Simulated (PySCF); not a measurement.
## Field gradients at the hydrogen positions

Compound: C₄H₁₁P.
Atom-mapped SMILES: `[CH3:1][CH2:2][P:3]([CH3:4])[CH3:5]` (hydrogens: H6, H7, H8 on C1; H9, H10 on C2; H11, H12, H13 on C4; H14, H15, H16 on C5)

Cartesian coordinates in Å at the GFN2-xTB level; atoms count from 1:
```
atom  x, y, z in Å
C1     2.1953   -0.2633   -0.0784
C2     0.7767   -0.8155   -0.0932
P3    -0.3851    0.2324    0.9247
C4    -0.6423    1.6173   -0.2805
C5    -1.9383   -0.7076    0.5531
H6     2.8689   -0.9218   -0.6243
H7     2.5529   -0.1734    0.9453
H8     2.2322    0.7217   -0.5392
H9     0.4028   -0.8929   -1.1190
H10    0.7686   -1.8170    0.3463
H11   -1.4688    2.2336    0.0688
H12    0.2505    2.2378   -0.3173
H13   -0.8658    1.2391   -1.2777
H14   -2.0616   -0.8672   -0.5175
H15   -1.9054   -1.6688    1.0623
H16   -2.7883   -0.1454    0.9351
```

Level: PBE0/pcSseg-1 (PySCF, non-relativistic); Q(2H) = 0.00286 b; rigid geometry, the same for H and D, with no vibrational averaging.

What are Vzz, η and χzz (234.96 MHz × Q × Vzz) at all hydrogens?

| atom | bonded to | bond length (Å) | Vzz (au) | η | χzz (kHz) |
| --- | --- | --- | --- | --- | --- |
| H6 | C1 | 1.089 | 0.3144 | 0.02 | 211 |
| H7 | C1 | 1.088 | 0.3123 | 0.02 | 210 |
| H8 | C1 | 1.088 | 0.3144 | 0.03 | 211 |
| H9 | C2 | 1.095 | 0.3030 | 0.02 | 204 |
| H10 | C2 | 1.094 | 0.3044 | 0.02 | 205 |
| H11 | C4 | 1.089 | 0.3173 | 0.01 | 213 |
| H12 | C4 | 1.088 | 0.3185 | 0.01 | 214 |
| H13 | C4 | 1.090 | 0.3141 | 0.00 | 211 |
| H14 | C5 | 1.089 | 0.3145 | 0.00 | 211 |
| H15 | C5 | 1.088 | 0.3178 | 0.01 | 214 |
| H16 | C5 | 1.088 | 0.3174 | 0.01 | 213 |

One conformer (not necessarily the lowest) at the GFN2-xTB geometry, without solvent, vibrations or thermal averaging. GFN2-xTB bond lengths can be off by several hundredths of an ångström, more for odd bonds, and the gradients follow them. With a basis this small, the couplings can be 20 % off.

Run time: the PBE0/pcSseg-1 NMR shielding run behind this (16 atoms in its input) took 11 s on one thread of Intel Xeon 6975P-C, with a peak memory of 0.72 GiB. The host was shared, so the time is rough.
